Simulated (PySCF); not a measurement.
## Simulated absorption spectrum

Species: C4H9NO.
Cartesian coordinates in Å at the GFN2-xTB level; atoms count from 1:
```
atom  x, y, z in Å
C1    -0.7285   -1.2961    0.0924
C2    -0.0677    0.0565   -0.1898
C3    -1.1183    1.1305   -0.4514
C4     0.7697    0.4315    1.0294
N5     2.0197   -0.0939    1.0232
O6     0.3667    1.1080    1.9465
H7    -1.3772   -1.2155    0.9614
H8    -1.3284   -1.6042   -0.7610
H9     0.0171   -2.0645    0.2880
H10    0.5901   -0.0388   -1.0606
H11   -1.8041    0.8121   -1.2328
H12   -0.6446    2.0606   -0.7563
H13   -1.6788    1.3192    0.4605
H14    2.6179    0.0683    1.8163
H15    2.3619   -0.6659    0.2727
```

Computed, not measured: TDDFT B3LYP/def2-SVPD, vertical, gas phase, core orbitals frozen in the response (PySCF).

Broadening: Gaussians 0.25 eV wide at half height, area fixed by f = 4.319×10⁻⁹ ∫ε dν̃. The width is an assumption, not a result. The curve ends short of the highest state used, and states not computed would add to its high-energy end.

```tsv
λ (nm)	ε (L mol⁻¹ cm⁻¹)
171.4	1774
172.5	1857
173.7	1636
174.8	1230
176.0	783
177.1	530
178.2	483
179.4	626
180.5	839
181.7	1029
182.8	1071
183.9	967
185.1	746
186.2	536
187.4	395
188.5	399
189.6	546
190.8	842
191.9	1170
193.1	1478
194.2	1621
195.3	1584
196.5	1358
197.6	1054
198.8	709
199.9	443
201.0	251
202.2	122
203.3	57
204.5	23
205.6	9
206.7	4
207.9	3
209.0	5
210.2	11
211.3	19
212.5	32
213.6	47
214.7	65
215.9	83
217.0	96
218.2	104
219.3	103
220.4	96
221.6	81
222.7	65
223.9	48
225.0	33
226.1	22
227.3	13
228.4	8
229.6	4
230.7	2
231.8	1
233.0	0
234.1	0
```

(1) Where are the band maxima, and which computed states make them?

(2) On this curve, what absorbance would a 10⁻⁵ mol/L sample give at 222 nm over a 1 cm path?

(3) Coming from long wavelengths, where does ε first pass 100 L mol⁻¹ cm⁻¹?

## Answers

(1) 219 nm (5.67 eV), ε about 100, made up of S1 (100%); 195 nm (6.37 eV), ε about 1600, made up of S2 (100%); 183 nm (6.79 eV), ε about 1100, made up of S3 (100%); 172 nm (7.20 eV), ε about 1900, made up of S4 (98%) (ε in L mol⁻¹ cm⁻¹; maxima over ε = 5, shares over 10%). The states used: S1 5.67 eV (f 0.0010); S2 6.37 eV (f 0.015); S3 6.79 eV (f 0.0099); S4 7.19 eV (f 0.017); S5 7.51 eV (f 0.028); S6 7.62 eV (f 0.013); S7 7.69 eV (f 0.127); S8 7.83 eV (f 0.025).

(2) 222 nm is 5.585 eV, where ε is about 75 L mol⁻¹ cm⁻¹, so A = ε c l ≈ 0.00075 (Beer–Lambert, with the gas-phase spectrum and the assumed width).

(3) At about 220 nm (5.64 eV), 0.03 eV below S1.

One conformer stands for the species.

Run time: the TDDFT B3LYP/def2-SVPD run behind this (15 atoms in its input) took 30 s on one thread (processor not recorded).
